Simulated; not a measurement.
What a trial cell of Co3Mo relaxes into

Computed with an electronic-structure code, DFT PBE, scalar-relativistic, plane waves, PAW. Cutoff 420 eV, Γ-centred k mesh, Gaussian smearing, collinear spin, first started from parallel moments.

Co3Mo was placed on the A15 structure type (Pm-3n, No. 223), with Mo in place of Si, Co in place of Cr, at a guessed volume.

```yaml
crystal:
  lattice:
    - [4.52493, 0.00000, 0.00000]
    - [0.00000, 4.52493, 0.00000]
    - [0.00000, 0.00000, 4.52493]
  atoms:
    - { symbol: Co, position: [0.00000, 0.50000, 0.25000] }
    - { symbol: Co, position: [0.00000, 0.50000, 0.75000] }
    - { symbol: Co, position: [0.25000, 0.00000, 0.50000] }
    - { symbol: Co, position: [0.75000, 0.00000, 0.50000] }
    - { symbol: Co, position: [0.50000, 0.75000, 0.00000] }
    - { symbol: Co, position: [0.50000, 0.25000, 0.00000] }
    - { symbol: Mo, position: [0.00000, 0.00000, 0.00000] }
    - { symbol: Mo, position: [0.50000, 0.50000, 0.50000] }
```

Cell and atoms relax at zero pressure; the relaxation can't lower the symmetry of the start. After a coarse first stage the cell is made exact in the group found at 0.06 Å.

Energies over the elements count from the elements' standard structures at the same level, with no empirical corrections.

Question: What does it relax into?

Answer: It keeps Pm-3n (No. 223). The result has the A15 structure. Conventional cell: a = 4.584 Å. Co has 2 Co at 2.29 Å, 4 Mo at 2.56 Å and 8 Co at 2.81 Å; Mo has 12 Co at 2.56 Å.

```cif
data_structure
_symmetry_space_group_name_H-M 'Pm-3n'
_symmetry_Int_Tables_number 223
_cell_length_a 4.5842
_cell_length_b 4.5842
_cell_length_c 4.5842
_cell_angle_alpha 90.000
_cell_angle_beta 90.000
_cell_angle_gamma 90.000
_cell_volume 96.34
loop_
_atom_site_label
_atom_site_type_symbol
_atom_site_symmetry_multiplicity
_atom_site_Wyckoff_symbol
_atom_site_fract_x
_atom_site_fract_y
_atom_site_fract_z
_atom_site_occupancy
Co1 Co 6 c 0.00000 0.50000 0.25000 1
Mo1 Mo 2 a 0.00000 0.00000 0.00000 1
```

Question: What are its volume, energy, gap and moment?

Answer: The volume per atom is 12.04 Å³, the density is 9.40 g/cm³ and the energy over the elements is 0.11 eV/atom. The gap on the 8×8×8 mesh is 0 eV (a metal) and the net moment per atom is 0.68 μB. The largest site moment is 1.03 μB.

The final run used a 8×8×8 mesh on its 8-atom cell and 0.10 eV smearing. For metals, differences of a few meV/atom aren't resolved. A structure relaxed within its symmetry needn't be a true minimum.

Cost: 3 runs of about 6.3 core-minutes in all, on AMD EPYC (Zen 3) (shared hosts).